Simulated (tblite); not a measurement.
C5H7S (doublet state).
SMILES: `C=C1CC([S])C1`

Computed geometry: GFN2-xTB, gas phase. This method treats the open shell by occupation alone, without spin polarisation.

Take the most abundant isotopes and a rigid rotor. 

(1) Give the principal moments of inertia and the rotational constants in MHz.

(2) Classify the top.

(3) What does the inertial defect say?

(4) Give the other two planar moments, Paa and Pbb, and the rms extents of the mass along the axes.

(5) Give the coordinates in the principal-axis frame, origin at the centre of mass.

(6) List the rotational levels J(Ka,Kc) to J = 4 (MHz).

(7) Estimate the classical rotational partition function at 10 K, 25 K and 200 K.

## Answers

(1) Ia = 57.27, Ib = 307.04, Ic = 334.09 u·Å²; 505379 MHz·u·Å²/I gives A = 8824, B = 1646, C = 1513 MHz.

(2) A near-prolate asymmetric top; Ray's κ = -0.964.

(3) Not planar: Δ = Ic − Ia − Ib = -30.22 u·Å². For a rigid frame Δ = −2 Σ m c², so Σ m c² = 15.11 u·Å² lies off the ab plane: 6.17 from hydrogen and 8.94 from heavier atoms. The atom farthest from that plane is 1.67 Å away.

(4) Paa = Σ m a² = (Ib + Ic − Ia)/2 = 291.93 and Pbb = Σ m b² = (Ia + Ic − Ib)/2 = 42.16 u·Å². With the mass M = 99.03 u, the rms extents √(P/M) along a, b and c are 1.72, 0.65, 0.39 Å.

(5) The sense of each axis is arbitrary; atoms in the order of the calculation.
```csv
atom,mass (u),a (Å),b (Å),c (Å)
C1,12.000,2.801,-0.001,0.346
C2,12.000,1.518,0.000,0.056
C3,12.000,0.510,1.090,-0.192
C4,12.000,-0.503,0.001,-0.606
S5,31.972,-2.065,0.000,0.260
C6,12.000,0.509,-1.089,-0.193
H7,1.008,3.351,0.916,0.474
H8,1.008,3.352,-0.918,0.467
H9,1.008,0.765,1.809,-0.969
H10,1.008,0.222,1.633,0.708
H11,1.008,-0.728,0.003,-1.673
H12,1.008,0.221,-1.630,0.709
H13,1.008,0.762,-1.810,-0.969
```

(6) Above 0(0,0):
J = 1: 1(0,1) 3159, 1(1,1) 10337, 1(1,0) 10470
J = 2: 2(0,2) 9474, 2(1,2) 16521, 2(1,1) 16921, 2(2,1) 38456, 2(2,0) 38458
J = 3: 3(0,3) 18943, 3(1,3) 25796, 3(1,2) 26596, 3(2,2) 47932, 3(2,1) 47942, 3(3,1) 84159, 3(3,0) 84159
J = 4: 4(0,4) 31559, 4(1,4) 38161, 4(1,3) 39494, 4(2,3) 60566, 4(2,2) 60593, 4(3,2) 96797, 4(3,1) 96797, 4(4,1) 147509, 4(4,0) 147509

(7) Point group Cs, symmetry number σ = 1; q = (√π/σ)·√((kT/h)³/(ABC)), k/h = 20836.6 MHz/K: 1140 at 10 K, 4500 at 25 K, 102000 at 200 K.

For this open shell read J as N, the rotation without spin; fine and hyperfine splittings come on top. Its GFN2-xTB frequencies are all real (lowest 50 cm⁻¹). Constants of a rigid frame at the computed geometry: no zero-point averaging, no centrifugal distortion.

Wall-clock times with 13 atoms in the input: GFN2-xTB geometry optimisation, 0.25 s; GFN2-xTB harmonic vibrations run, 0.27 s. They ran on one thread of Arm Neoverse V2. Each time covers all that its run computed. The hosts were shared with other jobs.
